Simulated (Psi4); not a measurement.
# C2H4Al− (SMILES C#[C][AlH3-]) at wB97X-V/6-311+G(d,p)

What is the vertical singlet–triplet gap of C2H4Al− at wB97X-V/6-311+G**? 

Program for the calculation: Psi4 1.11.

2 further runs of the same task are left out: 2 set aside as unsound or not needed.

### 1 The molecule

The species is C2H4Al− (7 atoms), meant as a singlet with charge -1. As SMILES, `C#[C][AlH3-]`. Geometry: a GFN2-xTB relaxation, a rough one for these elements and not checked as a minimum.

Bond lengths: C1–C2 1.212 Å, C2–Al3 2.015 Å, C1–H4 1.062 Å, Al3–H5 1.624 Å, Al3–H6 1.624 Å, Al3–H7 1.624 Å. Angles: C1–C2–Al3 179.0°, C2–C1–H4 179.4°, C2–Al3–H5 109.9°, C2–Al3–H6 109.8°, C2–Al3–H7 109.8°, H5–Al3–H6 109.1°, H5–Al3–H7 109.2°, H6–Al3–H7 109.1°.

### 2 A single-point energy at wB97X-V/6-311+G(d,p)

File job.inp:

```
memory 1600 mb

molecule system {
  -1 1
  C     -0.916000    -1.890510     0.036740
  C     -0.396540    -0.796130     0.007040
  Al     0.491510     1.012710    -0.020910
  H     -1.380740    -2.845310     0.060780
  H      0.284440     1.706620    -1.474090
  H     -0.163180     1.963600     1.120790
  H      2.080500     0.849040     0.269660
  symmetry c1
  no_reorient
  no_com
}

set puream true
set e_convergence 1e-09
set d_convergence 1e-08
set scf_type pk
set dft_radial_points 99
set dft_spherical_points 590

result, w = energy("wb97x-v/6-311+G**", return_wfn=True)
print_variables()
```

Command:

```bash
$ psi4 -i job.inp -o job.out -n 1
```

job.out:

```text
[...]
  Running in c1 symmetry.
[...]
  Nuclear repulsion =   74.135103438769605
[...]
  Multiplicity = 1
[...]
  Nalpha       = 15
  Nbeta        = 15
[...]
    Number of basis functions: 98
[...]
   @RKS iter   1:  -320.81572953259399   -1.14527e+00   5.64411e-03 ADIIS/DIIS
[...]
   @RKS iter  10:  -320.98319850755740   -2.38174e-11   9.90087e-09 DIIS
[...]
    Orbital Energies [Eh]
    ---------------------
    Doubly Occupied:
       1A    -55.816691     2A    -10.087186     3A    -10.079682
       4A     -4.007583     5A     -2.552717     6A     -2.551599
       7A     -2.551597     8A     -0.697859     9A     -0.492089
      10A     -0.364164    11A     -0.250313    12A     -0.223953
      13A     -0.223931    14A     -0.180949    15A     -0.180905
[...]
  @RKS Final Energy:  -320.98319850755740
   => Energetics <=
    Nuclear Repulsion Energy =             74.1351034387696046
    One-Electron Energy =                -594.7593642388424087
    Two-Electron Energy =                 221.7899680917772116
    DFT Exchange-Correlation Energy =     -22.2711771273168608
    Empirical Dispersion Energy =           0.0000000000000000
    VV10 Nonlocal Energy =                  0.1222713280550270
    Total Energy =                       -320.9831985075574039
[...]
 Multipole Moments:
 ------------------------------------------------------------------------------------
     Multipole            Electronic (a.u.)      Nuclear  (a.u.)        Total (a.u.)
 ------------------------------------------------------------------------------------
 L = 1.  Multiply by 2.5417464519 to convert [e a0] to [Debye]
 Dipole X            :          0.5670583           -1.2558931           -0.6888348
 Dipole Y            :          0.9994757           -2.4200967           -1.4206209
 Dipole Z            :          0.0924867           -0.0604901            0.0319966
 Magnitude           :                                                    1.5791393
[...]
```

Run time: 90 s. Hardware: 1 thread of Intel Xeon 6975P-C (Granite Rapids), shared host; peak memory 0.94 GiB.

### 3 The triplet

File run.py:

```python
import psi4

psi4.set_memory('1600 MB')
psi4.set_num_threads(1)
psi4.core.set_output_file('psi4.out', False)

m = psi4.geometry("""
-1 3
C     -0.916000    -1.890510     0.036740
C     -0.396540    -0.796130     0.007040
Al     0.491510     1.012710    -0.020910
H     -1.380740    -2.845310     0.060780
H      0.284440     1.706620    -1.474090
H     -0.163180     1.963600     1.120790
H      2.080500     0.849040     0.269660
symmetry c1
""")

options = {'reference': 'uks', 'puream': True, 'e_convergence': 1e-09, 'd_convergence': 1e-08, 'scf_type': 'pk', 'dft_radial_points': 99, 'dft_spherical_points': 590, 'maxiter': 200}
psi4.set_options(options)

e = psi4.energy('wb97x-v/6-311+G**')
print(f'total energy {e:.8f} hartree = {e * 27.211386:.5f} eV')
```

Command:

```bash
$ python run.py
```

psi4.out:

```text
[...]
  Running in c1 symmetry.
[...]
  Nuclear repulsion =   74.135103438769605
[...]
  Multiplicity = 3
[...]
  Nalpha       = 16
  Nbeta        = 14
[...]
    Number of basis functions: 98
[...]
   @UKS iter   1:  -320.31974353677612   -6.49282e-01   8.09178e-03 ADIIS/DIIS
[...]
   @UKS iter  60:  -320.78051727869206   -1.72804e-11   4.10347e-09 DIIS
[...]
   @S^2 Observed:                2.004956224E+00
[...]
    Orbital Energies [Eh]
    ---------------------
    Alpha Occupied:
       1A    -55.816337     2A    -10.130159     3A    -10.104473
       4A     -4.006563     5A     -2.551674     6A     -2.550779
       7A     -2.550506     8A     -0.765166     9A     -0.523598
      10A     -0.377373    11A     -0.312447    12A     -0.263681
      13A     -0.261764    14A     -0.191682    15A     -0.186417
      16A     -0.007586
    Alpha Virtual:
      17A      0.160359    18A      0.175346    19A      0.185085
      20A      0.185536    21A      0.197534    22A      0.223239
      23A      0.246212    24A      0.268208    25A      0.278448
[...]
  @UKS Final Energy:  -320.78051727869206
   => Energetics <=
    Nuclear Repulsion Energy =             74.1351034387696046
    One-Electron Energy =                -594.1526369512250767
    Two-Electron Energy =                 221.3901311768549363
    DFT Exchange-Correlation Energy =     -22.2753203012132133
    Empirical Dispersion Energy =           0.0000000000000000
    VV10 Nonlocal Energy =                  0.1222053581216188
    Total Energy =                       -320.7805172786920593
[...]
 Multipole Moments:
 ------------------------------------------------------------------------------------
     Multipole            Electronic (a.u.)      Nuclear  (a.u.)        Total (a.u.)
 ------------------------------------------------------------------------------------
 L = 1.  Multiply by 2.5417464519 to convert [e a0] to [Debye]
 Dipole X            :         -1.1001171            0.3990810           -0.7010361
 Dipole Y            :         -2.2217613            0.7956921           -1.4260692
 Dipole Z            :          0.0274734            0.0011357            0.0286091
 Magnitude           :                                                    1.5893217
[...]
```

On the terminal:

```text
total energy -320.78051728 hartree = -8728.88248 eV
```

Run time: 7.7 min. Hardware: 1 thread of Intel Xeon 6975P-C (Granite Rapids), shared host; peak memory 0.95 GiB.

### 4 What came out

Level: wB97X-V/6-311+G**.

| quantity | value |
| --- | --- |
| singlet: total energy | -320.98320 Eh |
| singlet: HOMO energy | -4.92 eV |
| singlet: LUMO energy | 4.47 eV |
| singlet: HOMO–LUMO gap (to an unbound level, set by the basis) | 9.39 eV |
| triplet: total energy | -320.78052 Eh |
| triplet: HOMO energy (highest over α and β) | -0.21 eV |
| triplet: LUMO energy (lowest over α and β) | 1.78 eV |
| triplet: ⟨S²⟩ | 2.005 |
| vertical energy of the triplet above the singlet | 5.515 eV |

What this shows: At this shape the triplet lies 5.52 eV (127 kcal/mol) above the singlet. For an anion a state so high probably lies above electron detachment.
